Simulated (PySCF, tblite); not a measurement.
# CH4AlN: diradical character

What do calculations give for the diradical character of CH4AlN (`N[C][AlH2]`)?

Programs: tblite 0.8.0 and PySCF 2.14.0, with routines of our own; each step states its level. All values are computed. Atoms count from 0.

## (1) The system as given

7 atoms, charge 0, high-spin multiplicity 3; geometry from: distance geometry.

## (2) Geometry optimisation with GFN2-xTB, multiplicity 3

Job settings and geometry (Å):

```
{"job": {"kind": "relax", "method": "GFN2-xTB"}, "charge": 0, "multiplicity": 3}
C     -0.276400    -0.030500    -1.043000
N     -1.448400    -0.065600    -0.208000
Al     1.392700    -0.045500     0.029300
H     -1.438200    -0.782200     0.529900
H     -1.774300     0.876700     0.101300
H      1.849700     1.389200     0.598700
H      1.694800    -1.342000     0.891400
```

Started as:

```sh
OMP_NUM_THREADS=1 python exch_run.py task.json out
```

One launch serves the whole session: the jobs run in the order shown.

The log of the run:

```text
step      E/eV     max force
  0    -217.28000    2.133
  1    -217.41802    1.141
  2    -217.48218    0.810
  3    -217.50157    0.450
  4    -217.53340    0.505
  5    -217.55168    0.645
  6    -217.57013    0.472
  7    -217.58044    0.357
  8    -217.59437    0.430
  9    -217.61273    0.619
 10    -217.63614    0.796
 11    -217.65740    0.721
 12    -217.67825    0.497
 13    -217.70096    0.678
 14    -217.72585    0.844
 15    -217.75595    0.837
 16    -217.79172    0.705
 17    -217.83018    0.591
 18    -217.86589    0.668
 19    -217.90662    0.663
 20    -217.93232    0.466
 21    -217.91778    1.258
 22    -217.95829    0.328
 23    -217.96231    0.229
 24    -217.96705    0.199
 25    -217.97013    0.200
 26    -217.97525    0.215
 27    -217.97908    0.179
 28    -217.98230    0.149
 29    -217.98460    0.135
 30    -217.98570    0.098
 31    -217.98597    0.071
 32    -217.98606    0.078
 33    -217.98627    0.058
 34    -217.98653    0.065
 35    -217.98690    0.026
 36    -217.98696    0.021
 37    -217.98699    0.025
 38    -217.98701    0.022
 39    -217.98704    0.016
```

Along the way: (not every step is listed)

| step | energy from step 0 (eV) | largest force (eV/Å) |
| --- | --- | --- |
| 0 | 0.0000 | 2.1325 |
| 1 | -0.1380 | 1.1408 |
| 2 | -0.2022 | 0.8102 |
| 3 | -0.2216 | 0.4498 |
| 4 | -0.2534 | 0.5046 |
| 5 | -0.2717 | 0.6451 |
| 6 | -0.2901 | 0.4716 |
| 7 | -0.3004 | 0.3574 |
| 8 | -0.3144 | 0.4298 |
| 10 | -0.3561 | 0.7958 |
| 12 | -0.3982 | 0.4969 |
| 14 | -0.4459 | 0.8440 |
| 16 | -0.5117 | 0.7051 |
| 18 | -0.5859 | 0.6679 |
| 20 | -0.6523 | 0.4662 |
| 22 | -0.6783 | 0.3280 |
| 24 | -0.6870 | 0.1989 |
| 26 | -0.6952 | 0.2146 |
| 28 | -0.7023 | 0.1488 |
| 30 | -0.7057 | 0.0981 |
| 32 | -0.7061 | 0.0776 |
| 34 | -0.7065 | 0.0648 |
| 35 | -0.7069 | 0.0265 |
| 36 | -0.7070 | 0.0212 |
| 37 | -0.7070 | 0.0250 |
| 38 | -0.7070 | 0.0220 |
| 39 | -0.7070 | 0.0164 |

Distances of close pairs at the start and the end, largest changes first:

| bond | before (Å) | after (Å) | change (Å) |
| --- | --- | --- | --- |
| C0–Al2 | 1.984 | 1.896 | -0.088 |
| C0–N1 | 1.439 | 1.356 | -0.084 |
| Al2–H5 | 1.610 | 1.553 | -0.057 |
| Al2–H6 | 1.586 | 1.555 | -0.031 |
| N1–H4 | 1.044 | 1.014 | -0.030 |
| N1–H3 | 1.029 | 1.014 | -0.015 |

The end geometry stands in the next job.

## (3) Optimising the geometry at PBE0-D3(BJ)/def2-SVP, multiplicity 3

Job settings and geometry (Å):

```
{"job": {"kind": "geom", "xc": "PBE0", "basis": "def2-SVP", "d3": "d3bj", "grid": 1, "mult": 3}, "charge": 0, "multiplicity": 3}
C     -0.329543     0.054019     0.020755
N     -1.645944    -0.045227    -0.288018
Al     1.539598     0.010451     0.333363
H     -2.154189    -0.832791     0.098335
H     -2.184654     0.813733    -0.292816
H      2.424249     1.286472     0.333841
H      2.357051    -1.276748     0.639984
```

The log of the run:

```text
step   0  E = -337.19552012  max force = 0.022592
step   1  E = -337.19832698  max force = 0.005557
step   2  E = -337.19890902  max force = 0.004989
step   3  E = -337.19920766  max force = 0.002867
step   4  E = -337.19927397  max force = 0.001269
step   5  E = -337.19932257  max force = 0.001462
step   6  E = -337.19934939  max force = 0.000892
step   7  E = -337.19936007  max force = 0.000454
step   8  E = -337.19936545  max force = 0.000346
optimisation converged
```

It took 11 s on 1 thread of Arm Neoverse V2, shared host; peak memory 0.28 GiB.

The steps of the relaxation:

| step | energy from step 0 (eV) | largest force component (eV/Å) |
| --- | --- | --- |
| 0 | 0.0000 | 1.1617 |
| 1 | -0.0764 | 0.2858 |
| 2 | -0.0922 | 0.2565 |
| 3 | -0.1003 | 0.1474 |
| 4 | -0.1021 | 0.0653 |
| 5 | -0.1035 | 0.0752 |
| 6 | -0.1042 | 0.0459 |
| 7 | -0.1045 | 0.0233 |
| 8 | -0.1046 | 0.0178 |

Distances of close pairs at the start and the end, largest changes first:

| bond | before (Å) | after (Å) | change (Å) |
| --- | --- | --- | --- |
| Al2–H5 | 1.553 | 1.590 | +0.038 |
| Al2–H6 | 1.555 | 1.591 | +0.036 |
| C0–N1 | 1.356 | 1.326 | -0.030 |
| C0–Al2 | 1.896 | 1.875 | -0.020 |
| N1–H3 | 1.014 | 1.017 | +0.003 |
| N1–H4 | 1.014 | 1.016 | +0.002 |

The end geometry stands in the next job.

| at the end point | value |
| --- | --- |
| dipole moment (D) | n/a |
| ⟨S²⟩ | 2.007 |

## (4) Relaxing the molecule at PBE0-D3(BJ)/def2-SVP, multiplicity 1 (broken symmetry allowed)

Job settings and geometry (Å):

```
{"job": {"kind": "geom", "xc": "PBE0", "basis": "def2-SVP", "d3": "d3bj", "grid": 1, "mult": 1, "from_first": true, "bs": true}, "charge": 0, "multiplicity": 1}
C     -0.293036     0.052875     0.048732
N     -1.603879    -0.015837    -0.136186
Al     1.560646     0.020331     0.330316
H     -2.117374    -0.884675    -0.014337
H     -2.169860     0.818472    -0.264152
H      2.364800     1.388409     0.227850
H      2.265271    -1.369666     0.653221
```

The log of the run:

```text
step   0  E = -337.19144935  max force = 0.017436
step   1  E = -337.19505797  max force = 0.016905
step   2  E = -337.20049079  max force = 0.015226
step   3  E = -337.20830392  max force = 0.018411
step   4  E = -337.21805357  max force = 0.011997
step   5  E = -337.22239808  max force = 0.032962
step   6  E = -337.22528889  max force = 0.008308
step   7  E = -337.22555339  max force = 0.002634
step   8  E = -337.22567689  max force = 0.001029
step   9  E = -337.22568721  max force = 0.000617
step  10  E = -337.22569657  max force = 0.000232
optimisation converged
```

Run time: 17 s. Hardware: 1 thread of Arm Neoverse V2, shared host; peak memory 0.28 GiB.

Along the way:

| step | energy from step 0 (eV) | largest force component (eV/Å) |
| --- | --- | --- |
| 0 | 0.0000 | 0.8966 |
| 1 | -0.0982 | 0.8693 |
| 2 | -0.2460 | 0.7830 |
| 3 | -0.4586 | 0.9467 |
| 4 | -0.7239 | 0.6169 |
| 5 | -0.8422 | 1.6950 |
| 6 | -0.9208 | 0.4272 |
| 7 | -0.9280 | 0.1354 |
| 8 | -0.9314 | 0.0529 |
| 9 | -0.9317 | 0.0317 |
| 10 | -0.9319 | 0.0119 |

Close pairs (by a distance rule), those that changed most:

| bond | before (Å) | after (Å) | change (Å) |
| --- | --- | --- | --- |
| C0–N1 | 1.326 | 1.274 | -0.052 |
| C0–Al2 | 1.875 | 1.845 | -0.030 |
| N1–H4 | 1.016 | 1.029 | +0.013 |
| N1–H3 | 1.017 | 1.029 | +0.012 |
| Al2–H6 | 1.591 | 1.588 | -0.003 |
| Al2–H5 | 1.590 | 1.588 | -0.002 |

The end geometry:

| atom | x (Å) | y (Å) | z (Å) |
| --- | --- | --- | --- |
| C0 | -0.28536 | 0.00854 | 0.09812 |
| N1 | -1.54542 | -0.01253 | -0.08777 |
| Al2 | 1.54513 | 0.01517 | 0.32753 |
| H3 | -1.99328 | -0.44187 | -0.90867 |
| H4 | -2.22416 | 0.39795 | 0.56759 |
| H5 | 2.33814 | 1.25673 | -0.26598 |
| H6 | 2.17151 | -1.21407 | 1.11463 |

| at the end point | value |
| --- | --- |
| point group (found at 0.08 Å tolerance) | C2v |
| dipole moment (D) | n/a |
| ⟨S²⟩ | 0.000 |

## (5) Diradical character: CASSCF and SC-NEVPT2/def2-TZVP (2,2), geometry of multiplicity 3

Job settings and geometry (Å):

```
{"job": {"kind": "cas", "basis": "def2-TZVP", "active": "magnetic"}, "charge": 0, "high_spin_multiplicity": 3}
C     -0.293036     0.052875     0.048732
N     -1.603879    -0.015837    -0.136186
Al     1.560646     0.020331     0.330316
H     -2.117374    -0.884675    -0.014337
H     -2.169860     0.818472    -0.264152
H      2.364800     1.388409     0.227850
H      2.265271    -1.369666     0.653221
```

With the program's defaults for keys left out, this is: CASSCF and SC-NEVPT2/def2-TZVP spin states, gas phase.

The log of the run:

```text
start orbitals: natural orbitals of the high-spin HF determinant (converged)
active space: 2 electrons in 2 orbitals, 14 closed; orbitals optimised for multiplicities 3 1
macro   0  E = -336.4910221516  dE =  0.000e+00  |g| = 8.563e-02
macro   1  E = -336.4929257588  dE = -1.904e-03  |g| = 6.734e-02
macro   2  E = -336.4921638039  step rejected
macro   3  E = -336.4939390774  dE = -1.013e-03  |g| = 6.392e-02
macro   4  E = -336.4945069376  dE = -5.679e-04  |g| = 4.643e-02
macro   5  E = -336.4947655849  dE = -2.586e-04  |g| = 2.739e-02
macro   6  E = -336.4951192790  dE = -3.537e-04  |g| = 1.757e-02
macro   7  E = -336.4953053938  dE = -1.861e-04  |g| = 1.990e-02
macro   8  E = -336.4954676260  dE = -1.622e-04  |g| = 1.477e-02
macro   9  E = -336.4955284326  dE = -6.081e-05  |g| = 8.741e-03
macro  10  E = -336.4955491182  dE = -2.069e-05  |g| = 5.293e-03
macro  11  E = -336.4955554439  dE = -6.326e-06  |g| = 4.147e-03
macro  12  E = -336.4955584414  dE = -2.998e-06  |g| = 2.447e-03
macro  13  E = -336.4955600813  dE = -1.640e-06  |g| = 1.116e-03
macro  14  E = -336.4955603585  dE = -2.773e-07  |g| = 5.195e-04
macro  15  E = -336.4955604228  dE = -6.422e-08  |g| = 1.531e-04
CASSCF converged, mean energy = -336.4955604228
2S+1 = 3  root 0  E(CAS) = -336.50563691  E(NEVPT2) = -336.91140504  occupations 1.000 1.000
2S+1 = 1  root 0  E(CAS) = -336.48548393  E(NEVPT2) = -336.90420864  occupations 1.907 0.093
2S+1 = 1  root 1  E(CAS) = -336.46961569  E(NEVPT2) = -336.88355808  occupations 1.067 0.933
2S+1 = 1  root 2  E(CAS) = -336.39956919  E(NEVPT2) = -336.81714037  occupations 1.908 0.092
D(spin-spin) = 0.4135 cm-1, E/D = 0.010
D(spin-orbit) = 0.1486 cm-1, D(total) = 0.5616 cm-1, E/D = 0.007
```

Wall time 3.1 s (1 thread of Arm Neoverse V2, shared host); peak memory 0.32 GiB.

Key values:

| quantity | value |
| --- | --- |
| low less high spin (NEVPT2) | 4.5 kcal/mol |
| diradical index y0 | 0.09 |
| zero-field D | 0.562 cm⁻¹ |

Mulliken spin populations of the high-spin state:

| atom | value (e) |
| --- | --- |
| C0 | 1.54 |
| N1 | 0.13 |
| Al2 | 0.28 |
| H3 | 0.02 |
| H4 | 0.02 |
| H5 | 0.00 |
| H6 | 0.01 |

## (6) Diradical character: CASSCF and SC-NEVPT2/def2-TZVP (4,4), geometry of multiplicity 3

The job, as its differences from that of step 5:

```diff
@@ -1,2 +1,2 @@
-{"job": {"kind": "cas", "basis": "def2-TZVP", "active": "magnetic"}, "charge": 0, "high_spin_multiplicity": 3}
+{"job": {"kind": "cas", "basis": "def2-TZVP", "active": "natural", "max": 6, "thr": 0.006, "orbitals": "low"}, "charge": 0, "high_spin_multiplicity": 3}
 C     -0.293036     0.052875     0.048732
```

With the program's defaults for keys left out, this is: CASSCF and SC-NEVPT2/def2-TZVP spin states, gas phase.

The log of the run:

```text
start orbitals: natural orbitals of the high-spin HF determinant (converged)
active space: 4 electrons in 4 orbitals, 13 closed; orbitals optimised for multiplicities 1
macro   0  E = -336.4800880768  dE =  0.000e+00  |g| = 3.696e-01
macro   1  E = -336.4954934480  dE = -1.541e-02  |g| = 1.508e-01
macro   2  E = -336.4996143433  dE = -4.121e-03  |g| = 5.985e-02
macro   3  E = -336.5024669505  dE = -2.853e-03  |g| = 7.472e-02
macro   4  E = -336.5039405245  dE = -1.474e-03  |g| = 6.480e-02
macro   5  E = -336.5054773096  dE = -1.537e-03  |g| = 5.275e-02
macro   6  E = -336.5065017228  dE = -1.024e-03  |g| = 5.013e-02
macro   7  E = -336.5074541082  dE = -9.524e-04  |g| = 5.069e-02
macro   8  E = -336.5080876890  dE = -6.336e-04  |g| = 4.507e-02
macro   9  E = -336.5087178881  dE = -6.302e-04  |g| = 3.562e-02
macro  10  E = -336.5093364437  dE = -6.186e-04  |g| = 4.001e-02
macro  11  E = -336.5103008812  dE = -9.644e-04  |g| = 6.408e-02
macro  12  E = -336.5111878370  dE = -8.870e-04  |g| = 7.383e-02
macro  13  E = -336.5127957572  dE = -1.608e-03  |g| = 6.702e-02
macro  14  E = -336.5143688624  dE = -1.573e-03  |g| = 9.066e-02
macro  15  E = -336.5162611518  dE = -1.892e-03  |g| = 3.285e-02
macro  16  E = -336.5169600538  dE = -6.989e-04  |g| = 2.888e-02
macro  17  E = -336.5172787912  dE = -3.187e-04  |g| = 2.066e-02
macro  18  E = -336.5174524124  dE = -1.736e-04  |g| = 1.060e-02
macro  19  E = -336.5174975959  dE = -4.518e-05  |g| = 6.608e-03
macro  20  E = -336.5175132780  dE = -1.568e-05  |g| = 3.851e-03
macro  21  E = -336.5175216783  dE = -8.400e-06  |g| = 2.644e-03
macro  22  E = -336.5175288729  dE = -7.195e-06  |g| = 3.378e-03
macro  23  E = -336.5175366654  dE = -7.793e-06  |g| = 4.171e-03
macro  24  E = -336.5175442427  dE = -7.577e-06  |g| = 3.746e-03
macro  25  E = -336.5175490725  dE = -4.830e-06  |g| = 2.172e-03
macro  26  E = -336.5175509475  dE = -1.875e-06  |g| = 1.010e-03
macro  27  E = -336.5175515301  dE = -5.825e-07  |g| = 7.293e-04
macro  28  E = -336.5175517814  dE = -2.513e-07  |g| = 5.063e-04
macro  29  E = -336.5175518771  dE = -9.572e-08  |g| = 2.932e-04
CASSCF converged, mean energy = -336.5175518771
2S+1 = 3  root 0  E(CAS) = -336.02048251  E(NEVPT2) = -336.53317135  occupations 1.934 1.051 0.949 0.066
2S+1 = 3  root 1  E(CAS) = -335.97865408  E(NEVPT2) = -336.51419914  occupations 1.950 1.040 0.960 0.050
2S+1 = 1  root 0  E(CAS) = -336.51755188  E(NEVPT2) = -336.89419452  occupations 1.983 1.976 0.024 0.018
2S+1 = 1  root 1  E(CAS) = -335.89408557  E(NEVPT2) = -333.37564179  occupations 1.998 1.005 0.995 0.002
2S+1 = 1  root 2  E(CAS) = -335.82444536  E(NEVPT2) = -336.50393246  occupations 1.886 1.099 0.897 0.118
D(spin-spin) = 0.1011 cm-1, E/D = 0.289
D(spin-orbit) = -0.0156 cm-1, D(total) = 0.1088 cm-1, E/D = 0.206
```

Wall time 2.6 s (1 thread of Arm Neoverse V2, shared host); peak memory 0.32 GiB.

J and the spin gap of this run are not to be taken as properties: the orbitals were optimised for multiplicity 1 alone, so the other state lies too high.

## (7) Diradical character: HF/def2-TZVP, geometry of multiplicity 3

Job settings and geometry (Å):

```
{"job": {"kind": "bs", "xc": "HF", "basis": "def2-TZVP", "rks": true, "grid": 1}, "charge": 0, "high_spin_multiplicity": 3}
C     -0.293036     0.052875     0.048732
N     -1.603879    -0.015837    -0.136186
Al     1.560646     0.020331     0.330316
H     -2.117374    -0.884675    -0.014337
H     -2.169860     0.818472    -0.264152
H      2.364800     1.388409     0.227850
H      2.265271    -1.369666     0.653221
```

Level: HF/def2-TZVP high-spin, broken-symmetry and restricted single points, gas phase.

The log of the run:

```text
high-spin state, multiplicity 3
final grid: 55584 points
cycle   1  E = -336.4398572421  dE =  9.260e-02  |g| = 2.478e-01  |ddm| = 1.423e+00
cycle   2  E = -336.4999940221  dE = -6.014e-02  |g| = 1.207e-01  |ddm| = 3.568e-01
cycle   3  E = -336.5102381928  dE = -1.024e-02  |g| = 4.747e-02  |ddm| = 1.098e-01
cycle   4  E = -336.5138765715  dE = -3.638e-03  |g| = 2.039e-02  |ddm| = 8.310e-02
cycle   5  E = -336.5149671788  dE = -1.091e-03  |g| = 1.214e-02  |ddm| = 4.532e-02
cycle   6  E = -336.5154462321  dE = -4.791e-04  |g| = 6.612e-03  |ddm| = 3.338e-02
cycle   7  E = -336.5156121462  dE = -1.659e-04  |g| = 2.605e-03  |ddm| = 2.433e-02
cycle   8  E = -336.5156366316  dE = -2.449e-05  |g| = 8.000e-04  |ddm| = 1.012e-02
cycle   9  E = -336.5156385749  dE = -1.943e-06  |g| = 2.715e-04  |ddm| = 2.797e-03
cycle  10  E = -336.5156387533  dE = -1.783e-07  |g| = 1.212e-04  |ddm| = 7.931e-04
cycle  11  E = -336.5156387905  dE = -3.727e-08  |g| = 4.368e-05  |ddm| = 3.663e-04
cycle  12  E = -336.5156387956  dE = -5.028e-09  |g| = 1.292e-05  |ddm| = 1.636e-04
converged SCF energy = -336.5156387956

broken-symmetry state, M_S = 0, start: spins of the second site flipped
final grid: 26544 points
cycle   1  E = -336.5000411532  dE = -9.137e-03  |g| = 3.755e-02  |ddm| = 8.119e-02
cycle   2  E = -336.5014563428  dE = -1.415e-03  |g| = 1.739e-02  |ddm| = 3.593e-02
cycle   3  E = -336.5020293608  dE = -5.730e-04  |g| = 9.819e-03  |ddm| = 3.026e-02
cycle   4  E = -336.5021997820  dE = -1.704e-04  |g| = 6.448e-03  |ddm| = 1.375e-02
cycle   5  E = -336.5023877396  dE = -1.880e-04  |g| = 2.135e-03  |ddm| = 2.735e-02
cycle   6  E = -336.5024030773  dE = -1.534e-05  |g| = 1.035e-03  |ddm| = 6.193e-03
cycle   7  E = -336.5024077874  dE = -4.710e-06  |g| = 4.352e-04  |ddm| = 4.045e-03
cycle   8  E = -336.5024085634  dE = -7.760e-07  |g| = 1.469e-04  |ddm| = 1.884e-03
cycle   9  E = -336.5024086301  dE = -6.668e-08  |g| = 5.825e-05  |ddm| = 5.171e-04
cycle  10  E = -336.5024086400  dE = -9.963e-09  |g| = 2.477e-05  |ddm| = 1.924e-04
converged SCF energy = -336.5024086400

<S^2> high spin = 2.0192, broken symmetry = 1.0232
E(HS) - E(BS) = -2903.68 cm-1
J_noodleman = 2903.68 cm-1
J_unprojected = 1451.84 cm-1
J_yamaguchi = 2915.43 cm-1

restricted closed-shell singlet
final grid: 26544 points
cycle   1  E = -336.4805011650  dE = -1.307e-02  |g| = 9.878e-02  |ddm| = 2.892e-01
cycle   2  E = -336.4826819979  dE = -2.181e-03  |g| = 5.175e-02  |ddm| = 9.442e-02
cycle   3  E = -336.4833640113  dE = -6.820e-04  |g| = 1.003e-02  |ddm| = 4.334e-02
cycle   4  E = -336.4834531711  dE = -8.916e-05  |g| = 5.514e-03  |ddm| = 2.254e-02
cycle   5  E = -336.4834720372  dE = -1.887e-05  |g| = 1.188e-03  |ddm| = 1.166e-02
cycle   6  E = -336.4834740579  dE = -2.021e-06  |g| = 5.794e-04  |ddm| = 3.051e-03
cycle   7  E = -336.4834751249  dE = -1.067e-06  |g| = 4.607e-04  |ddm| = 1.797e-03
cycle   8  E = -336.4834761576  dE = -1.033e-06  |g| = 3.905e-04  |ddm| = 2.027e-03
cycle   9  E = -336.4834781476  dE = -1.990e-06  |g| = 2.024e-04  |ddm| = 5.818e-03
cycle  10  E = -336.4834786947  dE = -5.471e-07  |g| = 3.915e-05  |ddm| = 4.553e-03
cycle  11  E = -336.4834787009  dE = -6.154e-09  |g| = 8.096e-06  |ddm| = 4.846e-04
converged SCF energy = -336.4834787009
```

It took 1.9 s on 1 thread of Arm Neoverse V2, shared host; peak memory 0.32 GiB.

Key values:

| quantity | value |
| --- | --- |
| J (Yamaguchi) | 2915 cm⁻¹ |
| low less high spin, projected | 16.8 kcal/mol |
| closed shell less high spin (no spin gap: the broken-symmetry state lies far lower) | 20.2 kcal/mol |

(Part 1 of 4 ends here.)
